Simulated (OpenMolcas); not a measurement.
# SiH3F (SMILES F[SiH3]): a chain of runs

Wanted: a single-point energy (HF/def2-TZVPP), then a single-point energy (CASSCF(14,11)/def2-TZVPP), then the energy (CASPT2(14,11)/def2-TZVPP) of SiH3F. 

The calculation is run with OpenMolcas 26.06.

## (1) The system as given

SiH3F: 5 atoms, total charge 0, spin state singlet. As SMILES, `F[SiH3]`. The Si2–H3 distance was set to 3.260 Å, away from the relaxed value. At this shape the atoms don't form one bonded unit as the SMILES string has it.

Bond lengths: F1–Si2 1.600 Å, Si2–H4 1.482 Å, Si2–H5 1.482 Å. Angles: F1–Si2–H4 108.3°, F1–Si2–H5 108.3°, H4–Si2–H5 110.6°.

## (2) The energy at HF/def2-TZVPP (RICD fitting) (run 1)

step1.input reads:

```
&GATEWAY
 BasLib = $CurrDir
 Coord
 5
 angstrom
 F       -0.781271       0.370764       2.553632
 Si       0.536629       0.188664       1.664932
 H       -0.367800      -0.192600      -1.443700
 H        1.261929      -1.009936       2.147232
 H        1.373829       1.401364       1.819032
 Basis = def2-TZVPP
 Group = NoSym
 RICD

&SEWARD

&SCF
 PrOrbitals = 1 1
```

The basis set def2-TZVPP is read from a file made from the Basis Set Exchange's data (not shown).

Started as:

```bash
$ export MOLCAS_MEM=1860
$ pymolcas step1.input > step1.log
```

The log of the run:

```text
--- Start Module: gateway ---
[...]
--- Stop Module: gateway /rc=_RC_ALL_IS_WELL_ ---
--- Start Module: seward ---
[...]
      Basis functions          115
--- Stop Module: seward /rc=_RC_ALL_IS_WELL_ ---
[...]
--- Start Module: scf ---
[...]
       Convergence after  12 Iterations
[...]
::    Total SCF energy                               -390.0296783206
[...]
      Total spin, S                                     0.0000000000
[...]
      Total electronic charge=   26.000000
      Total            charge=   -0.000000
[...]
      Dipole Moment (debye):
      Origin of the operator (angstrom)=    0.0491    0.2505    1.9528
                   X=  2.2838E+00               Y=  2.6819E-01               Z=  2.7475E+00           Total=  3.5828E+00
      Quadrupole Moment (debye*angstrom):
[...]
--- Stop Module: scf /rc=_RC_ALL_IS_WELL_ ---
[...]
```

Run time: 4.2 s. Hardware: 1 thread of Arm Neoverse V2, shared host; peak memory 0.09 GiB.

## (3) A single-point energy at CASSCF(14,11)/def2-TZVPP (RICD fitting) (run 2)

step2.input reads:

```
* FH3Si CASSCF
>>> EXPORT MOLCAS_PRINT=2

&GATEWAY
  BasLib=$CurrDir
  Coord
  5
  angstrom
  F       -0.781271       0.370764       2.553632
  Si       0.536629       0.188664       1.664932
  H       -0.367800      -0.192600      -1.443700
  H        1.261929      -1.009936       2.147232
  H        1.373829       1.401364       1.819032
  Basis=def2-TZVPP
  Group=NoSym
  RICD

&SEWARD

&RASSCF
  FileOrb=$CurrDir/step1.ScfOrb
  Spin=1
  Nactel=14 0 0
  Inactive=6
  Ras2=11
  OrbListing=NoCore
```

The basis set def2-TZVPP is read from a file made from the Basis Set Exchange's data (not shown).

Started as:

```bash
$ export MOLCAS_MEM=1860
$ pymolcas step2.input > step2.log
```

The log of the run:

```text
--- Start Module: gateway ---
[...]
--- Stop Module: gateway /rc=_RC_ALL_IS_WELL_ ---
--- Start Module: seward ---
[...]
      Basis functions          115
--- Stop Module: seward /rc=_RC_ALL_IS_WELL_ ---
[...]
--- Start Module: rasscf ---
[...]
      Number of active orbitals                 11
[...]
      Spin quantum number                      0.0
[...]
      Active orbitals                           11
[...]
      Number of CSFs                         32670
[...]
      Number of root(s) required                 1
[...]
      Convergence after 22 iterations
[...]
      printout of CI-coefficients larger than  0.05 for root  1
      energy=    -390.216761
      conf/sym  11111111111     Coeff  Weight
             1  22222220000  -0.84628 0.71619
             4  22222202000   0.50692 0.25697
          3260  20222220200   0.05009 0.00251
      Natural orbitals and occupation numbers for root  1
      sym 1:   1.999486   1.981226   1.982948   1.982760   1.999733   1.999887   1.471949   0.529392   0.019136   0.017151
               0.016332
[...]
::    RASSCF root number  1 Total energy:   -390.21676110
[...]
      Total electronic charge=   26.000000
      Total            charge=   -0.000000
[...]
      Dipole Moment (debye):
      Origin of the operator (angstrom)=    0.0491    0.2505    1.9528
                   X=  1.0987E+00               Y= -5.8488E-02               Z= -5.5683E-02           Total=  1.1017E+00
      Quadrupole Moment (debye*angstrom):
[...]
--- Stop Module: rasscf /rc=_RC_ALL_IS_WELL_ ---
[...]
```

Run time: 27 s. Hardware: 1 thread of Arm Neoverse V2, shared host; peak memory 0.095 GiB.

## (4) A single-point energy at CASPT2(14,11)/def2-TZVPP (RICD fitting) (run 3)

step3.inp reads:

```
&GATEWAY
 BasLib
 $CurrDir
 Coord
 5
 angstrom
 F       -0.781271       0.370764       2.553632
 Si       0.536629       0.188664       1.664932
 H       -0.367800      -0.192600      -1.443700
 H        1.261929      -1.009936       2.147232
 H        1.373829       1.401364       1.819032
 Basis
 def2-TZVPP
 Group
 NoSym
 RICD

&SEWARD

&RASSCF
 FileOrb
 $CurrDir/step2.RasOrb
 Spin
 1
 Nactel
 14 0 0
 Inactive
 6
 Ras2
 11
 OrbListing
 NoCore

&CASPT2
 IPEA
 0.25
 Imaginary
 0.1
 Frozen
 6
```

The basis set def2-TZVPP is read from a file made from the Basis Set Exchange's data (not shown).

Started as:

```bash
$ export MOLCAS_MEM=1860
$ pymolcas step3.inp > step3.log
```

The log of the run:

```text
--- Start Module: gateway ---
[...]
--- Stop Module: gateway /rc=_RC_ALL_IS_WELL_ ---
[...]
      Basis functions          115
[...]
--- Start Module: rasscf ---
[...]
      Number of active orbitals                 11
[...]
      Spin quantum number                      0.0
[...]
      Active orbitals                           11
[...]
      Number of CSFs                         32670
[...]
      Number of root(s) required                 1
[...]
      Convergence after  6 iterations
[...]
      printout of CI-coefficients larger than  0.05 for root  1
      energy=    -390.216761
      conf/sym  11111111111     Coeff  Weight
             1  22222220000   0.84628 0.71620
             4  22222202000  -0.50692 0.25697
          3260  20222220200  -0.05009 0.00251
      Natural orbitals and occupation numbers for root  1
      sym 1:   1.999486   1.981226   1.982948   1.982760   1.999733   1.999887   1.471962   0.529379   0.019136   0.017151
               0.016332
[...]
::    RASSCF root number  1 Total energy:   -390.21676110
[...]
      Total electronic charge=   26.000000
      Total            charge=   -0.000000
[...]
      Dipole Moment (debye):
      Origin of the operator (angstrom)=    0.0491    0.2505    1.9528
                   X=  1.0988E+00               Y= -5.8478E-02               Z= -5.5570E-02           Total=  1.1018E+00
      Quadrupole Moment (debye*angstrom):
[...]
--- Stop Module: rasscf /rc=_RC_ALL_IS_WELL_ ---
[...]
--- Start Module: caspt2 ---
[...]
 ###    WARNING: User changed nr of frozen orbitals.                         ###
 ###############################################################################
[...]
      E2 (Variational):          -0.2426294314
      Total energy:            -390.4593905274
[...]
      Reference weight:           0.94663
[...]
::    CASPT2 Root  1     Total energy:   -390.45939053
[...]
--- Stop Module: caspt2 /rc=_RC_ALL_IS_WELL_ ---
[...]
```

Run time: 24 s. Hardware: 1 thread of Arm Neoverse V2, shared host; peak memory 0.12 GiB.

## (5) Summary of results

| quantity | value |
| --- | --- |
| run 1, HF/def2-TZVPP: total energy | -390.02968 Eh |
| run 1, HF/def2-TZVPP: dipole moment | 3.58 D |
| run 1, HF/def2-TZVPP: HOMO energy | -8.32 eV |
| run 1, HF/def2-TZVPP: LUMO energy | -1.06 eV |
| run 1, HF/def2-TZVPP: HOMO–LUMO gap | 7.26 eV |
| run 2, CASSCF(14,11)/def2-TZVPP: total energy | -390.21676 Eh |
| run 2, CASSCF(14,11)/def2-TZVPP: dipole moment (CASSCF density) | 1.10 D |
| run 3, CASPT2(14,11)/def2-TZVPP: total energy | -390.45939 Eh |
| run 3, CASPT2(14,11)/def2-TZVPP: dipole moment (CASSCF density) | 1.10 D |

One bond (run 1, HF/def2-TZVPP) is far stretched, which a spin-restricted single reference describes badly; a broken-symmetry solution may lie lower. Mulliken charges (run 2, CASSCF(14,11)/def2-TZVPP) run from -0.34 on F1 to +0.56 on Si2; they depend strongly on the basis. Mulliken charges (run 3, CASPT2(14,11)/def2-TZVPP) of the CASSCF density run from -0.34 on F1 to +0.56 on Si2; they depend strongly on the basis.
